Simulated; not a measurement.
# C3H7NO2: the cost of one run

Program: an electronic-structure code. Level of theory: the levels named in each step. These are calculated values, not measurements.

## 1. The starting structure

Bond lengths: C1–C2 1.530 Å, C2–N3 1.455 Å, O4–C5 1.146 Å, C5–O6 1.147 Å, C1–H7 1.089 Å, C1–H8 1.087 Å, C1–H9 1.089 Å, C2–H10 1.093 Å, C2–H11 1.093 Å, N3–H12 1.015 Å, N3–H13 1.015 Å. Angles (14 of 16 angles, heavy atoms first): C1–C2–N3 114.4°, O4–C5–O6 173.2°, C1–C2–H10 110.0°, C1–C2–H11 109.7°, N3–C2–H10 107.2°, N3–C2–H11 107.4°, C2–C1–H7 110.4°, C2–C1–H8 110.2°, C2–C1–H9 110.5°, C2–N3–H12 110.1°, C2–N3–H13 110.4°, H10–C2–H11 108.0°, H7–C1–H8 108.6°, H7–C1–H9 108.5°.

As a file:

```xyz
13

C    -0.7632    2.9372   -0.1477
C    -0.4975    1.5088    0.3303
N    -0.0791    0.5912   -0.7181
O     0.7968   -1.2702    1.2081
C     0.4419   -1.6753    0.1961
O     0.1162   -2.2052   -0.7676
H     0.1316    3.3576   -0.6044
H    -1.0525    3.5664    0.6897
H    -1.5660    2.9509   -0.8836
H     0.2883    1.5098    1.0902
H    -1.4037    1.0968    0.7825
H     0.7633    0.9362   -1.1679
H    -0.7975    0.5168   -1.4313
```

## 2. A rough first relaxation, PBE-D4/def2-SVP

This run stands in another session on the same molecule. It ended at:

```xyz
13

C    -0.7598    2.9808   -0.1311
C    -0.4962    1.5351    0.3001
N    -0.1195    0.6092   -0.7674
O     0.6936   -1.3642    1.3162
C     0.4840   -1.7994    0.2428
O     0.3062   -2.3610   -0.7755
H     0.1406    3.4300   -0.6018
H    -1.0390    3.6204    0.7322
H    -1.5867    3.0362   -0.8707
H     0.3060    1.5064    1.0688
H    -1.3968    1.1224    0.8043
H     0.7097    0.9588   -1.2666
H    -0.8636    0.5464   -1.4748
```

## 3. Relaxation, HF/STO-3G

Contents of input.yaml:

```yaml
crystal:
  periodic: [false, false, false]
  atoms:
    - { symbol: C, position_ang: [-0.75977058, 2.98076857, -0.13111647] }
    - { symbol: C, position_ang: [-0.49619095, 1.53509191, 0.30006866] }
    - { symbol: "N", position_ang: [-0.11946095, 0.60922235, -0.7674216] }
    - { symbol: O, position_ang: [0.69359071, -1.36421481, 1.3161797] }
    - { symbol: C, position_ang: [0.4839871, -1.79943966, 0.2427513] }
    - { symbol: O, position_ang: [0.30617607, -2.36098692, -0.77547037] }
    - { symbol: H, position_ang: [0.14064125, 3.42995259, -0.6018159] }
    - { symbol: H, position_ang: [-1.0390194, 3.62040433, 0.73215612] }
    - { symbol: H, position_ang: [-1.58670911, 3.03622801, -0.87066562] }
    - { symbol: H, position_ang: [0.30595364, 1.50640304, 1.0687615] }
    - { symbol: H, position_ang: [-1.39684572, 1.12240978, 0.80428064] }
    - { symbol: H, position_ang: [0.70974071, 0.95879137, -1.26656303] }
    - { symbol: H, position_ang: [-0.86355276, 0.54638945, -1.47482494] }
basis:
  gaussian: { orbitals: STO-3G }
hamiltonian:
  xc: hf
relax:
  f_tol: 0.004
  max_steps: 150
```

Launch:

```sh
$ dft run input.yaml --threads 4 --pin off --max-ram 10240MiB --backend cpu --events-out ev --progress --plain --runs-dir out
```

**Question.** How long does this run take on 4 threads of Arm Neoverse N1, shared host, and how much memory does it need?

About 31 s, with a peak of 0.11 GiB.
